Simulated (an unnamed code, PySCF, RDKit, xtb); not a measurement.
# C3H3F3: a search for the lowest isomer, part 2 of 2

Task: start from the formula C3H3F3, draw up candidate structures, narrow them down in stages, and characterise the one that lies lowest at 298.15 K.

xtb, the unnamed code and PySCF; isolated molecules. Earlier steps stand in the parts before.

**10. c349a at MP2/def2-TZVPP**

input.yaml reads:

```yaml
crystal:
  periodic: [false, false, false]
  atoms:
    - symbol: C
      position_ang: [-1.846856, -0.423455, 1.385447]
    - symbol: C
      position_ang: [-0.693901, -0.389990, 0.725248]
    - symbol: C
      position_ang: [0.495105, -1.208995, 1.111452]
    - symbol: F
      position_ang: [0.268224, -1.968872, 2.183957]
    - symbol: F
      position_ang: [0.862381, -2.019226, 0.111829]
    - symbol: F
      position_ang: [1.545770, -0.426670, 1.384708]
    - symbol: H
      position_ang: [-2.693788, 0.190534, 1.071215]
    - symbol: H
      position_ang: [-1.979410, -1.066009, 2.259531]
    - symbol: H
      position_ang: [-0.537009, 0.244336, -0.151926]
basis:
  gaussian:
    orbitals: def2-TZVPP
correlation:
  method: mp2
  frozen_orbitals: {H: 0, C: 1, F: 1}
```

Started as:

```
$ dft run input.yaml --threads 2 --pin off --max-ram 4350MiB --events-out events.jsonl --progress --plain --runs-dir runs
```

Standard output:

```text
Warning: RAYON_NUM_THREADS=2 ignored (pool sized by the plan → 2); use --threads N
Functional definition: HF
  name "HF"
  exchange = exact_x
  correlation = 0
1448 factors; integrals over basis functions are off by at most 9.7e-4 eV
mean field evaluation 1: about -11256.7678 eV, gradient 4.5e1 eV
mean field evaluation 2: about -11257.0176 eV, gradient 4.6e1 eV
mean field evaluation 4: about -11260.9948 eV, gradient 4.1e0 eV
mean field evaluation 8: about -11261.0514 eV, gradient 2.3e-1 eV
mean field -11261.05169397 eV, -413.8360167384 hartree, gradient 2.4e-6 eV, S^2 0.000000; 0 other end points of the search recorded, 0 dependent functions left out
6 core orbitals not correlated: weight in the atoms' cores, before any rotation towards them, 1.000 or more for the frozen orbitals, at most 0.000 for the correlated occupied ones
reference -11261.05169397 eV, -413.8360167384 hartree; 18, 18 occupied and 204, 204 virtual orbitals, 1448 factors
second order -33.14366216 eV of doubles, -0.00000000 eV of singles
Total energy: -11294.19535613 eV, -415.0540238572 hartree
```

Run time: 3.9 s. Hardware: 2 threads of Arm Neoverse V2, shared host.

**11. c709a at CCSD(T)/def2-SVP**

input.yaml reads:

```yaml
basis:
  gaussian:
    orbitals: def2-SVP
crystal:
  periodic: [false, false, false]
  atoms:
    - {symbol: C, position_ang: [-1.659846, 1.079818, 0.297267]}
    - {symbol: C, position_ang: [-1.768458, -0.241749, 0.211880]}
    - {symbol: C, position_ang: [-1.102445, -1.189380, 1.146069]}
    - {symbol: F, position_ang: [-0.938398, 1.680898, 1.235335]}
    - {symbol: F, position_ang: [-0.286442, -2.022078, 0.457063]}
    - {symbol: F, position_ang: [-2.029376, -1.962410, 1.760240]}
    - {symbol: H, position_ang: [-2.143363, 1.787904, -0.381821]}
    - {symbol: H, position_ang: [-2.378731, -0.672113, -0.585185]}
    - {symbol: H, position_ang: [-0.506956, -0.676905, 1.919043]}
correlation:
  method: ccsd_t
  frozen_orbitals: {H: 0, C: 1, F: 1}
total_charge: 0
```

Started as:

```
$ dft run input.yaml --threads 2 --pin off --max-ram 4350MiB --events-out events.jsonl --progress --plain --runs-dir runs
```

Standard output, shortened:

```text
Warning: RAYON_NUM_THREADS=2 ignored (pool sized by the plan → 2); use --threads N
[... 2 set-up lines as earlier in the session ...]
[...]
981 factors; integrals over basis functions are off by at most 1.3e-3 eV
[...]
mean field -11246.64684692 eV, -413.3066483731 hartree, gradient 1.7e-6 eV, S^2 0.000000; 0 other end points of the search recorded, 0 dependent functions left out
6 core orbitals not correlated: weight in the atoms' cores, before any rotation towards them, 1.000 or more for the frozen orbitals, at most 0.000 for the correlated occupied ones
reference -11246.64684692 eV, -413.3066483731 hartree; 18, 18 occupied and 75, 75 virtual orbitals, 981 factors
second order -25.56491349 eV of doubles, -0.00000000 eV of singles
cycle   1  -25.77365100 eV  change   -2.1e-1 eV  update   1.1e-1
[...]
cycle   9  -26.48726396 eV  change    3.6e-6 eV  update   2.0e-5
perturbative correction -0.64836839 eV, -0.0238270988 hartree
Total energy: -11273.78247926 eV, -414.3038644688 hartree
```

It took 8.4 s on 2 threads of Arm Neoverse V2, shared host.

**12. Free energies and the winner**

Energies in kcal/mol from c349a; G adds the thermal terms to the CCSD(T)/def2-SVP + MP2/def2-TZVPP - MP2/def2-SVP energy. The columns left of the relaxed level are at the tight-binding geometries.

```csv
label,SMILES,spin,GFN2-xTB,HF/STO-3G,r2SCAN-D4/def2-SVP,PBE0-D3(BJ)/def2-SVP,HF/def2-SVP,MP2/def2-SVP,CCSD(T)/def2-SVP + MP2/def2-TZVPP - MP2/def2-SVP,G,share at equilibrium,T1
c349a,C=CC(F)(F)F,singlet,0.0,0.0,0.0,0.0,0.0,0.0,0.0,0.0,100.0 %,0.012
c709a,F/C=C\C(F)F,singlet,4.0,8.9,14.7,14.2,15.6,16.1,13.2,13.2,< 0.1 %,0.012
c767a,F/C=C/C(F)F,singlet,3.7,9.5,15.0,14.4,15.8,16.4,13.6,13.3,< 0.1 %,0.012
```

Lowest found: c349a, `C=CC(F)(F)F`, a singlet of point group Cs. Bond lengths: C1–C2 1.329 Å, C2–C3 1.495 Å, C3–F4 1.334 Å, C3–F5 1.338 Å, C3–F6 1.338 Å, C1–H7 1.092 Å, C1–H8 1.093 Å, C2–H9 1.094 Å. Some angles: C1–C2–C3 123.2°, C2–C3–F4 112.6°, C2–C3–F5 110.9°, C2–C3–F6 110.9°, F4–C3–F5 107.6°, F4–C3–F6 107.6°, F5–C3–F6 106.9°, C1–C2–H9 122.5°, C3–C2–H9 114.3°, C2–C1–H7 121.0°.

```xyz
9

C    -1.8469   -0.4235    1.3854
C    -0.6939   -0.3900    0.7252
C     0.4951   -1.2090    1.1115
F     0.2682   -1.9689    2.1840
F     0.8624   -2.0192    0.1118
F     1.5458   -0.4267    1.3847
H    -2.6938    0.1905    1.0712
H    -1.9794   -1.0660    2.2595
H    -0.5370    0.2443   -0.1519
```

**13. Density, orbitals and dipole (PBE0/def2-TZVPD)**

input.yaml reads:

```yaml
crystal:
  periodic: [false, false, false]
  atoms:
    - {symbol: C, position_ang: [-1.846856, -0.423455, 1.385447]}
    - {symbol: C, position_ang: [-0.693901, -0.389990, 0.725248]}
    - {symbol: C, position_ang: [0.495105, -1.208995, 1.111452]}
    - {symbol: F, position_ang: [0.268224, -1.968872, 2.183957]}
    - {symbol: F, position_ang: [0.862381, -2.019226, 0.111829]}
    - {symbol: F, position_ang: [1.545770, -0.426670, 1.384708]}
    - {symbol: H, position_ang: [-2.693788, 0.190534, 1.071215]}
    - {symbol: H, position_ang: [-1.979410, -1.066009, 2.259531]}
    - {symbol: H, position_ang: [-0.537009, 0.244336, -0.151926]}
basis:
  gaussian:
    orbitals: def2-TZVPD
total_charge: 0
hamiltonian:
  xc: pbe0
output: {forces: true, orbitals: {seedname: orbitals}}
```

Started as:

```
$ dft run input.yaml --threads 2 --pin off --max-ram 4350MiB --events-out events.jsonl --progress --plain --runs-dir runs
```

Standard output, shortened:

```text
Warning: RAYON_NUM_THREADS=2 ignored (pool sized by the plan → 2); use --threads N
[... 2 set-up lines as earlier in the session ...]
[...]
1266 factors; their error is unknown
[...]
mean field -11303.49673916 eV, -415.3958433790 hartree, gradient 4.0e-5 eV, S^2 0.000000; 0 other end points of the search recorded, 0 dependent functions left out
[...]
reference -11303.49677898 eV, -415.3958448421 hartree; 24, 24 occupied and 234, 234 virtual orbitals, 1266 factors
Total energy: -11303.49677898 eV, -415.3958448421 hartree
Atom 0 at    -1.846856    -0.423455     1.385447 Å, force     0.177291    -0.016557    -0.079044 eV/Å
Atom 1 at    -0.693901    -0.389990     0.725248 Å, force    -0.386922     0.174625    -0.010730 eV/Å
Atom 2 at     0.495105    -1.208995     1.111452 Å, force    -0.332050     0.158071    -0.018419 eV/Å
Atom 3 at     0.268224    -1.968872     2.183957 Å, force     0.049452    -0.096667     0.094249 eV/Å
Atom 4 at     0.862381    -2.019226     0.111829 Å, force     0.081106    -0.130557    -0.118874 eV/Å
Atom 5 at     1.545770    -0.426670     1.384708 Å, force     0.171666     0.078591     0.048635 eV/Å
Atom 6 at    -2.693788     0.190534     1.071215 Å, force     0.261387    -0.181291     0.088856 eV/Å
Atom 7 at    -1.979410    -1.066009     2.259531 Å, force     0.021597     0.202828    -0.263966 eV/Å
Atom 8 at    -0.537009     0.244336    -0.151926 Å, force    -0.043528    -0.189042     0.259293 eV/Å
Dipole moment:    -0.425666     0.233546    -0.063856 e Å
```

Wall time 6.6 s (2 threads of Arm Neoverse V2, shared host); peak memory 0.71 GiB.

**14. Frequencies after a tight-binding relaxation (GFN2-xTB)**

start.xyz reads:

```xyz
9
c349a
C     -1.846856    -0.423455     1.385447
C     -0.693901    -0.389990     0.725248
C      0.495105    -1.208995     1.111452
F      0.268224    -1.968872     2.183957
F      0.862381    -2.019226     0.111829
F      1.545770    -0.426670     1.384708
H     -2.693788     0.190534     1.071215
H     -1.979410    -1.066009     2.259531
H     -0.537009     0.244336    -0.151926
```

Started as:

```
$ xtb start.xyz --gfn 2 --ohess tight
```

Standard output, shortened:

```text
* xtb version 6.7.1
[...]
          :  # basis functions                  27          :
[...]
          :  # electrons                        36          :
[...]
          :  Hamiltonian                  GFN2-xTB          :
[...]
          :  net charge                          0          :
          :  unpaired electrons                  0          :
[...]
   *** convergence criteria satisfied after 10 iterations ***
[...]
   *** GEOMETRY OPTIMIZATION CONVERGED AFTER 7 ITERATIONS ***
[...]
   *** convergence criteria satisfied after 3 iterations ***
[...]
         ::                     SUMMARY                     ::
         :::::::::::::::::::::::::::::::::::::::::::::::::::::
         :: total energy             -22.121991819981 Eh    ::
         :: gradient norm              0.000080461339 Eh/a0 ::
         :: HOMO-LUMO gap              5.527686527497 eV    ::
         ::.................................................::
         :: SCC energy               -22.277996858188 Eh    ::
         :: -> isotropic ES            0.043179030465 Eh    ::
         :: -> anisotropic ES         -0.000332761434 Eh    ::
         :: -> anisotropic XC         -0.012875279703 Eh    ::
         :: -> dispersion             -0.004121522500 Eh    ::
         :: repulsion energy           0.156005038208 Eh    ::
         :: add. restraining           0.000000000000 Eh    ::
         :: total charge              -0.000000000000 e     ::
         :::::::::::::::::::::::::::::::::::::::::::::::::::::
[...]
        18        2.0000           -0.4742581             -12.9052 (HOMO)
        19                         -0.2711193              -7.3775 (LUMO)
[...]
molecular dipole:
                 x           y           z       tot (Debye)
 q only:       -1.121       0.592      -0.140
   full:       -1.152       0.633      -0.174       3.369
molecular quadrupole (traceless):
[...]
          | TOTAL ENERGY              -22.121991819981 Eh   |
          | TOTAL ENTHALPY            -22.060562672204 Eh   |
          | TOTAL FREE ENERGY         -22.097354370561 Eh   |
          | GRADIENT NORM               0.000080471385 Eh/α |
[...]
```

**15. Electronic excitations (TD-B3LYP/def2-SVPD)**

An in-house driver calls PySCF's response routines at TD-B3LYP/def2-SVPD; it has no typed input.

Standard output:

```text
coarse grid: 8376 points
cycle   1  E = -415.1655162621  dE =  8.348e-01  |g| = 8.442e-01  |ddm| = 4.130e+00
cycle   2  E = -415.0155712694  dE =  1.499e-01  |g| = 1.300e+00  |ddm| = 1.993e+00
cycle   3  E = -415.2895660386  dE = -2.740e-01  |g| = 9.315e-02  |ddm| = 1.194e+00
cycle   4  E = -415.2910774802  dE = -1.511e-03  |g| = 5.049e-02  |ddm| = 1.520e-01
cycle   5  E = -415.2916745189  dE = -5.970e-04  |g| = 1.548e-02  |ddm| = 6.319e-02
cycle   6  E = -415.2917328677  dE = -5.835e-05  |g| = 2.046e-03  |ddm| = 1.977e-02
cycle   7  E = -415.2917338354  dE = -9.677e-07  |g| = 4.678e-04  |ddm| = 3.118e-03
final grid: 84552 points
cycle   8  E = -415.3502086801  dE = -2.984e-05  |g| = 5.241e-03  |ddm| = 6.552e-02
cycle   9  E = -415.3502038725  dE =  4.808e-06  |g| = 7.541e-03  |ddm| = 1.125e-02
cycle  10  E = -415.3502137420  dE = -9.869e-06  |g| = 4.474e-04  |ddm| = 6.137e-03
cycle  11  E = -415.3502137788  dE = -3.680e-08  |g| = 1.648e-04  |ddm| = 6.417e-04
cycle  12  E = -415.3502137842  dE = -5.415e-09  |g| = 7.271e-05  |ddm| = 2.774e-04
cycle  13  E = -415.3502137855  dE = -1.327e-09  |g| = 1.512e-05  |ddm| = 9.303e-05
cycle  14  E = -415.3502137856  dE = -4.673e-11  |g| = 5.424e-06  |ddm| = 1.967e-05
converged SCF energy = -415.3502137856

Static polarisability (au): isotropic 40.435, principal 32.952 37.688 50.664

Singlet excitations
state   eV       nm        f      main configurations
  1   7.6760    161.5   0.38395   H->L 0.96
  2   7.9186    156.6   0.00161   H-1->L 0.91
  3   8.0099    154.8   0.04596   H->L+1 0.91
  4   8.6730    143.0   0.00079   H->L+2 0.85, H->L+3 0.12
  5   9.0040    137.7   0.00378   H->L+3 0.84, H->L+2 0.13
  6   9.1191    136.0   0.00059   H-3->L 0.93
  7   9.3292    132.9   0.00457   H-2->L 1.00
  8   9.5980    129.2   0.00054   H-4->L 0.95

Triplet excitations (Tamm-Dancoff, eV): 4.4407 7.4048 7.8512
```

The roots found:

```
excited state  energy (eV)  strength
            1        7.676    0.3840
            2        7.919    0.0016
            3        8.010    0.0460
            4        8.673    0.0008
            5        9.004    0.0038
            6        9.119    0.0006
            7        9.329    0.0046
            8        9.598    0.0005
```

**16. NMR shieldings (GIAO PBE0/pcSseg-1)**

An in-house driver calls PySCF's response routines at GIAO PBE0/pcSseg-1; it has no typed input.

Standard output:

```text
coarse grid: 8376 points
cycle   1  E = -415.0039520787  dE =  8.889e-01  |g| = 8.581e-01  |ddm| = 2.574e+00
cycle   2  E = -414.8882641868  dE =  1.157e-01  |g| = 1.249e+00  |ddm| = 9.726e-01
cycle   3  E = -415.1263892275  dE = -2.381e-01  |g| = 8.095e-02  |ddm| = 5.969e-01
cycle   4  E = -415.1273637794  dE = -9.746e-04  |g| = 5.031e-02  |ddm| = 8.981e-02
cycle   5  E = -415.1279588223  dE = -5.950e-04  |g| = 1.231e-02  |ddm| = 3.904e-02
cycle   6  E = -415.1279936341  dE = -3.481e-05  |g| = 1.960e-03  |ddm| = 9.566e-03
cycle   7  E = -415.1279944912  dE = -8.571e-07  |g| = 3.816e-04  |ddm| = 1.668e-03
final grid: 84552 points
cycle   8  E = -415.1832943373  dE = -3.441e-05  |g| = 5.848e-03  |ddm| = 1.861e-02
cycle   9  E = -415.1832912869  dE =  3.050e-06  |g| = 7.558e-03  |ddm| = 8.110e-03
cycle  10  E = -415.1833016983  dE = -1.041e-05  |g| = 7.003e-04  |ddm| = 4.194e-03
cycle  11  E = -415.1833017809  dE = -8.256e-08  |g| = 1.978e-04  |ddm| = 5.038e-04
cycle  12  E = -415.1833017868  dE = -5.939e-09  |g| = 9.602e-05  |ddm| = 1.746e-04
cycle  13  E = -415.1833017890  dE = -2.198e-09  |g| = 2.058e-05  |ddm| = 8.199e-05
cycle  14  E = -415.1833017891  dE = -9.459e-11  |g| = 5.689e-06  |ddm| = 1.615e-05
converged SCF energy = -415.1833017891

GIAO shielding tensors (ppm)
atom      isotropic    diamagn.    paramagn.     s11        s22        s33       span
  0 C       53.378     252.608    -199.231    -67.862     55.291    172.704    240.566
  1 C       48.344     257.905    -209.561    -68.288     69.410    143.910    212.198
  2 C       57.243     240.639    -183.395     51.255     57.317     63.158     11.903
  3 F      275.638     469.536    -193.898    189.586    286.304    351.024    161.438
  4 F      252.779     473.882    -221.104    169.970    253.087    335.279    165.308
  5 F      252.790     474.304    -221.514    169.983    253.103    335.284    165.301
  6 H       25.365      29.142      -3.777     22.777     24.792     28.528      5.751
  7 H       25.036      28.254      -3.218     21.455     23.949     29.704      8.249
  8 H       25.265      32.565      -7.300     23.872     24.372     27.552      3.680
```

Isotropic shieldings (absolute, not shifts):

```csv
atoms,shielding (ppm)
C1,53.4
C2,48.3
C3,57.2
F4,275.6
F5,252.8
F6,252.8
H7,25.37
H8,25.04
H9,25.27
```

**17. The cation at the same geometry (PBE0/def2-TZVPD)**

input.yaml: that of step 13 with these lines changed.

```diff
@@ -1 +1,4 @@
+basis:
+  gaussian:
+    orbitals: def2-TZVPD
 crystal:
@@ -12,8 +15,7 @@
     - {symbol: H, position_ang: [-0.537009, 0.244336, -0.151926]}
-basis:
-  gaussian:
-    orbitals: def2-TZVPD
-total_charge: 0
+total_charge: 1
+magnetization:
+  spin_polarized: true
+  initial_magnetization: 1
 hamiltonian:
-  xc: pbe0
-output: {forces: true, orbitals: {seedname: orbitals}}
+  xc: {name: PBE0}
```

Started as:

```
$ dft run input.yaml --threads 2 --pin off --max-ram 4350MiB --events-out events.jsonl --progress --plain --runs-dir runs
```

Standard output:

```text
Warning: RAYON_NUM_THREADS=2 ignored (pool sized by the plan → 2); use --threads N
[... 2 set-up lines as earlier in the session ...]
  parameter a = 0.25
  parameter kappa = 0.804
  parameter beta = 0.06672455060314922
  exchange = (1 - a)*pbe_x(kappa = kappa, mu = beta*pi^2/3) + a*exact_x
  correlation = pbe_c(beta = beta)
1266 factors; their error is unknown
mean field evaluation 1: about -11285.7566 eV, gradient 4.8e1 eV
mean field evaluation 2: about -11282.5312 eV, gradient 6.1e1 eV
mean field evaluation 4: about -11292.3251 eV, gradient 1.5e0 eV
mean field evaluation 8: about -11292.3324 eV, gradient 9.6e-2 eV
mean field evaluation 16: about -11292.3344 eV, gradient 3.3e-4 eV
mean field -11292.33435627 eV, -414.9856333739 hartree, gradient 1.3e-5 eV, S^2 0.752780; 0 other end points of the search recorded, 0 dependent functions left out
reference -11292.33439330 eV, -414.9856347346 hartree; 24, 23 occupied and 234, 235 virtual orbitals, 1266 factors
Total energy: -11292.33439330 eV, -414.9856347346 hartree
```

Run time: 10 s. Hardware: 2 threads of Arm Neoverse V2, shared host; peak memory 0.82 GiB.

Difference from the parent: 11.16 eV.

**18. The anion at the same geometry (PBE0/def2-TZVPD)**

input.yaml: that of step 17 with these lines changed.

```diff
@@ -1,4 +1 @@
-basis:
-  gaussian:
-    orbitals: def2-TZVPD
 crystal:
@@ -15,3 +12,6 @@
     - {symbol: H, position_ang: [-0.537009, 0.244336, -0.151926]}
-total_charge: 1
+basis:
+  gaussian:
+    orbitals: def2-TZVPD
+total_charge: -1
 magnetization:
@@ -20,2 +20,4 @@
 hamiltonian:
-  xc: {name: PBE0}
+  xc: pbe0
+scf:
+  lower_state_search: "off"
```

Started as:

```
$ dft run input.yaml --threads 2 --pin off --max-ram 4350MiB --events-out events.jsonl --progress --plain --runs-dir runs
```

Standard output, shortened:

```text
Warning: RAYON_NUM_THREADS=2 ignored (pool sized by the plan → 2); use --threads N
[... 2 set-up lines as earlier in the session ...]
[...]
1266 factors; their error is unknown
[...]
mean field -11302.36327657 eV, -415.3541893971 hartree, gradient 1.6e-6 eV, S^2 0.752274; 0 other end points of the search recorded, 0 dependent functions left out
reference -11302.36330964 eV, -415.3541906122 hartree; 25, 24 occupied and 233, 234 virtual orbitals, 1266 factors
Total energy: -11302.36330964 eV, -415.3541906122 hartree
Checks for a lower state left out: stability, starts, cluster_reference, orbital_swaps, neighbouring_geometries, increment
```

Wall time 20 s (2 threads of Arm Neoverse V2, shared host); peak memory 1.1 GiB.

Parent less the species with the added electron: -1.13 eV. The extra electron isn't bound at this geometry, so the number measures the basis, not the molecule.

**19. The triplet at the same geometry (PBE0/def2-TZVPD)**

input.yaml reads:

```yaml
crystal:
  periodic: [false, false, false]
  atoms:
    - symbol: C
      position_ang: [-1.846856, -0.423455, 1.385447]
    - symbol: C
      position_ang: [-0.693901, -0.389990, 0.725248]
    - symbol: C
      position_ang: [0.495105, -1.208995, 1.111452]
    - symbol: F
      position_ang: [0.268224, -1.968872, 2.183957]
    - symbol: F
      position_ang: [0.862381, -2.019226, 0.111829]
    - symbol: F
      position_ang: [1.545770, -0.426670, 1.384708]
    - symbol: H
      position_ang: [-2.693788, 0.190534, 1.071215]
    - symbol: H
      position_ang: [-1.979410, -1.066009, 2.259531]
    - symbol: H
      position_ang: [-0.537009, 0.244336, -0.151926]
basis:
  gaussian:
    orbitals: def2-TZVPD
magnetization:
  spin_polarized: true
  initial_magnetization: 2
hamiltonian:
  xc: pbe0
```

Started as:

```
$ dft run input.yaml --threads 2 --pin off --max-ram 4350MiB --events-out events.jsonl --progress --plain --runs-dir runs
```

Standard output, shortened:

```text
Warning: RAYON_NUM_THREADS=2 ignored (pool sized by the plan → 2); use --threads N
[... 7 set-up lines as earlier in the session ...]
1266 factors; their error is unknown
mean field evaluation 1: about -11293.0382 eV, gradient 3.8e1 eV
mean field evaluation 2: about -11291.8120 eV, gradient 4.1e1 eV
mean field evaluation 4: about -11299.1985 eV, gradient 2.4e0 eV
mean field evaluation 8: about -11299.2166 eV, gradient 7.6e-2 eV
mean field evaluation 16: about -11299.2284 eV, gradient 2.1e-4 eV
mean field -11299.22836727 eV, -415.2389836053 hartree, gradient 2.4e-5 eV, S^2 2.008416; 0 other end points of the search recorded, 0 dependent functions left out
reference -11299.22841025 eV, -415.2389851845 hartree; 25, 23 occupied and 233, 235 virtual orbitals, 1266 factors
Total energy: -11299.22841025 eV, -415.2389851845 hartree
```

It took 8.4 s on 2 threads of Arm Neoverse V2, shared host; peak memory 0.82 GiB.

It lies 4.27 eV above the singlet.

**20. Results**

What follows sums up all 2 parts.

| quantity | value |
| --- | --- |
| lowest structure found | C=CC(F)(F)F, singlet, Cs |
| next finalist | F/C=C\C(F)F, singlet, 13.2 kcal/mol higher in G |
| share at equilibrium, among the finalists | 100.0 % |
| funnel | 58 starts, 50 minima at GFN2-xTB, 17 screening runs, 6 relaxed, 3 ranked |
| harmonic wavenumbers, lowest and highest (PBE0-D3(BJ)/def2-SVP) | 95 and 3288 cm⁻¹ |
| rotational constants, same geometry | 0.1827, 0.09864, 0.09614 cm⁻¹ |
| dipole moment (PBE0/def2-TZVPD) | 2.35 D |
| HOMO energy (PBE0/def2-TZVPD) | -8.76 eV |
| LUMO energy (PBE0/def2-TZVPD) | -0.89 eV |
| HOMO–LUMO gap (PBE0/def2-TZVPD) | 7.87 eV |
| lowest excitation (TD-B3LYP/def2-SVPD) | 7.68 eV (f = 0.384) |
| lowest triplet excitation, same level, Tamm-Dancoff | 4.44 eV |
| vertical ionisation energy | 11.16 eV |
| vertical electron affinity | -1.13 eV (unbound: the value depends on the basis) |
| vertical triplet less singlet | +4.27 eV |

**Reading.** The search ends on `C=CC(F)(F)F`. The margin of 13.2 kcal/mol over the next finalist is beyond the usual error of the last level; it says nothing of structures that weren't ranked. GFN2-xTB, HF/STO-3G, r2SCAN-D4/def2-SVP, PBE0-D3(BJ)/def2-SVP, HF/def2-SVP and MP2/def2-SVP already put its bonding pattern lowest among the structures in one piece. The search is not exhaustive (a finite list of starts, one conformer a finalist), so a lower isomer can't be ruled out. Patterns outside the rules of the enumeration were met only by chance. The lowest isomer need not be the one that is made and kept in a bottle, which depends on barriers.
